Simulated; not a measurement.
The input, for the program:

```yaml
crystal:
  periodic: [false, false, false]
  atoms:
    - {symbol: Si, position_ang: [0.048902, 0.004117, 0.529440]}
    - {symbol: C, position_ang: [-0.115972, 0.012490, -1.157746]}
    - {symbol: H, position_ang: [-0.039352, 1.224523, 1.330593]}
    - {symbol: H, position_ang: [0.043756, -1.319659, 1.348807]}
    - {symbol: H, position_ang: [-0.059302, 0.823134, -1.827513]}
    - {symbol: H, position_ang: [0.074228, -0.991543, -1.808547]}
basis:
  gaussian: {orbitals: def2-mTZVP}
magnetization: {spin_polarized: false}
hamiltonian: {pseudopotentials: {relativity: scalar}}
correlation: {method: mp2, electrons: outside_noble_gas}
```

```sh
$ dft run in.yaml --threads 1 --pin off --events-out ev --progress --plain --max-ram 2393MiB
```

The program prints:

```
502 factors; integrals over basis functions are off by at most 1.3e-3 eV
mean field evaluation 1: about -8966.4469 eV, gradient 3.0e1 eV
mean field evaluation 2: about -8966.4471 eV, gradient 2.9e1 eV
mean field evaluation 4: about -8969.0322 eV, gradient 2.5e0 eV
mean field evaluation 8: about -8969.0725 eV, gradient 7.7e-4 eV
mean field -8969.07245601 eV, -329.6073333026 hartree, gradient 3.4e-6 eV, S^2 0.000000; 0 other end points of the search recorded, 0 dependent functions left out; unrestricted orbitals would lower it
6 core orbitals not correlated: weight in the atoms' cores, before any rotation towards them, 1.000 or more for the frozen orbitals, at most 0.000 for the correlated occupied ones
reference -8969.07245601 eV, -329.6073333026 hartree; 6, 6 occupied and 41, 41 virtual orbitals, 502 factors
second order -6.02715059 eV of doubles, -0.00000000 eV of singles
Total energy: -8975.09960660 eV, -329.8288270015 hartree
Relativity: scalar
```

Ran on 1 thread of Arm Neoverse V1, shared host: 0.36 s wall, 0.18 GiB peak host memory.
